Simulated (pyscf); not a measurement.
hydrogen (H₂) + allene (H₂C=C=CH₂) → propene (H₂C=CH–CH₃), an addition across a multiple bond or ene-type step (singlet surface; H–H broken, C–H, C–H formed). PySCF, gas phase, ωB97X-D3(BJ)/def2-SVP geometries. Energies in kcal/mol from the separated reactants.

AM1 to PM7: differences of heats of formation from MOPAC, which are fitted to 298 K values and so differ in kind from electronic energies by zero-point and thermal terms. 

Problem. In single points AM1 puts the saddle at 70.3 kcal/mol and the reaction energy at -36.3 kcal/mol. Should these be trusted to within a few kcal/mol? Compare with ωB97M-D3(BJ)/def2-TZVP.

Solution. ωB97M-D3(BJ)/def2-TZVP gives ΔE‡ = 65.4 kcal/mol and ΔE = -47.7 kcal/mol. AM1 lies 5.0 kcal/mol over it in the barrier and 11.3 kcal/mol over it in the reaction energy. Most of the gap in the reaction energy is no miss of AM1: binding H₂ raises the zero-point and thermal energy, which AM1's heats of formation include and the electronic energy leaves out. In the barrier these terms nearly cancel, and there AM1 does not agree to within 3.0 kcal/mol. ωB97M-D3(BJ)/def2-TZVP has limits of its own. At the saddle there is also a short C–H contact that neither side keeps. The same reactants have a lower exit, to HC≡C–CH₃ + H₂ (barrier +49.7 kcal/mol at ωB97M-D3(BJ)/def2-TZVP, against +65.4 kcal/mol here). This is the saddle that the search found; another between the same sides may lie lower. One closed-shell reference is unstable to symmetry breaking; treat the single-reference values with care.
